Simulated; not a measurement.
A nudged elastic band was laid between two geometries of CH3 + CH6Si (12 atoms, charge 0, multiplicity 2).

Theory: UKS r2SCAN-D4/def2-SVP.

```
movable images  : 7
climbing image  : yes
spring          : 5.0 eV/Å²
optimiser       : quadratic models (default)
start path      : through a guess of the saddle point
force threshold : 0.05 eV/Å
iteration limit : 60
end points      : relaxed
```

First end point:

```xyz
12
Properties=species:S:1:pos:R:3
H 0.379 -0.931 -1.251
Si 1.041 -1.292 0.039
C 1.036 0.159 1.233
C -2.076 1.211 -1.205
H 0.313 -2.460 0.627
H 2.442 -1.722 -0.261
H 1.567 1.024 0.806
H 0.007 0.474 1.464
H 1.532 -0.110 2.179
H -2.520 1.627 -0.300
H -2.475 0.293 -1.638
H -1.246 1.725 -1.692
```

Last end point:

```xyz
12
Properties=species:S:1:pos:R:3
H -1.257 0.307 -1.280
Si 1.152 -1.326 0.359
C 1.466 -0.023 1.682
C -2.040 0.966 -1.684
H 0.598 -2.592 0.935
H 2.383 -1.628 -0.438
H 1.842 0.911 1.237
H 0.543 0.209 2.235
H 2.216 -0.378 2.410
H -2.578 1.447 -0.856
H -2.745 0.371 -2.281
H -1.581 1.735 -2.318
```

Task: What changes between the two ends?

Result: Bonds broken: H1–Si2. Bonds formed: H1–C4. CH3 + CH6Si becomes CH4 + CH5Si.

Task: What energy profile does the band end with?

Result: It converged. The highest image is number 5 of 0 to 8, 5.6 kcal/mol above the first end and 21.2 kcal/mol above the last; the last end lies 15.6 kcal/mol below the first. A vibrational analysis at the climbing image gives one clearly imaginary mode, 810i cm⁻¹: a first-order saddle point.

```tsv
image	path coordinate (Å)	energy (kcal/mol)	H1–Si2 (Å)	H1–C4 (Å)
0	0.00	0.0	1.49	3.26
1	0.75	0.3	1.49	3.17
2	1.49	0.5	1.49	3.05
3	2.24	0.6	1.50	2.85
4	2.98	1.5	1.50	2.37
5	3.73	5.6	1.61	1.62
6	4.52	-13.1	2.44	1.11
7	5.31	-15.3	2.92	1.10
8	6.11	-15.6	3.34	1.10
```

Task: What is the geometry of the highest image?

Result: 
```xyz
12
Properties=species:S:1:pos:R:3
H -0.545 -0.117 -0.701
Si 0.606 -0.924 0.092
C 1.254 0.126 1.516
C -1.695 0.752 -1.450
H 0.029 -2.209 0.603
H 1.710 -1.255 -0.865
H 1.678 1.072 1.145
H 0.445 0.372 2.223
H 2.043 -0.402 2.076
H -2.289 1.095 -0.599
H -2.146 -0.018 -2.082
H -1.088 1.506 -1.958
```

Task: What are the harmonic wavenumbers there?

Result: 810i, 2, 64, 116, 232, 418, 468, 500, 548, 609, 698, 856, 879, 935, 1011, 1033, 1060, 1252, 1383, 1384, 1431, 1432, 2191, 2200, 3036, 3082, 3140, 3145, 3269, 3270 cm⁻¹.

Run time: 19 min on 4 threads of Arm Neoverse N1 (shared host), peak memory 0.3 GiB.
